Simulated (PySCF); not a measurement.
Si, charge -1, quartet (in this run its highest filled SCF level lies above zero, so its values depend strongly on the basis, on diffuse functions most of all). Base run: PySCF with PBE/pcseg-1.

Geometry (Å):
```xyz
1

Si     0.0000     0.0000     0.0000
```
Charge -1, spin multiplicity 4.
Orbitals are unrestricted.
All else is at PySCF's defaults.
Base energy -289.25680 Eh.

Variants of this job, named by their change:

```json
[
 {"change": "base", "ΔE vs base (kcal/mol)": "0.000", "<S^2>": "3.750", "SCF cycles": "6", "outcome": "converged"},
 {"change": "charge = -1; multiplicity = 2", "ΔE vs base (kcal/mol)": "11.90", "<S^2>": "1.755", "SCF cycles": "9", "outcome": "converged"},
 {"change": "charge = -2; multiplicity = 1", "ΔE vs base (kcal/mol)": "-", "<S^2>": "-", "SCF cycles": "50", "outcome": "not converged"},
 {"change": "charge = 1; multiplicity = 4", "ΔE vs base (kcal/mol)": "338.4", "<S^2>": "3.750", "SCF cycles": "6", "outcome": "converged"},
 {"change": "charge = 0; multiplicity = 3", "ΔE vs base (kcal/mol)": "[?]", "<S^2>": "[?]", "SCF cycles": "6", "outcome": "converged"},
 {"change": "charge = -1; multiplicity = 2; reference = restricted open-shell", "ΔE vs base (kcal/mol)": "-", "<S^2>": "-", "SCF cycles": "50", "outcome": "not converged"},
 {"change": "reference = restricted open-shell", "ΔE vs base (kcal/mol)": "0.011", "<S^2>": "3.750", "SCF cycles": "6", "outcome": "converged"},
 {"change": "charge = -1; multiplicity = 8; reference = restricted open-shell", "ΔE vs base (kcal/mol)": "-", "<S^2>": "-", "SCF cycles": "50", "outcome": "not converged"},
 {"change": "charge = -1; multiplicity = 6", "ΔE vs base (kcal/mol)": "256.2", "<S^2>": "8.750", "SCF cycles": "6", "outcome": "converged"},
 {"change": "charge = -1; multiplicity = 8", "ΔE vs base (kcal/mol)": "2742.6", "<S^2>": "15.750", "SCF cycles": "17", "outcome": "converged"},
 {"change": "charge = 0; multiplicity = 1", "ΔE vs base (kcal/mol)": "-", "<S^2>": "-", "SCF cycles": "50", "outcome": "not converged"}
]
```

Task: Some entries are withheld; supply them.

Result: 
- charge = 0; multiplicity = 3, ΔE vs base (kcal/mol): 30.32
- charge = 0; multiplicity = 3, <S^2>: 2.002

Open shells are given as the SCF converged; they aren't shown to be the lowest states, and a large step between rows can be another state.

All states are at the same geometry, so the differences are vertical. Another spin state of an ion may lie lower. Anions depend strongly on diffuse functions, and one that lies above the neutral species isn't bound at this level. A row whose <S^2> is well above S(S+1) is a mixture of spin states.
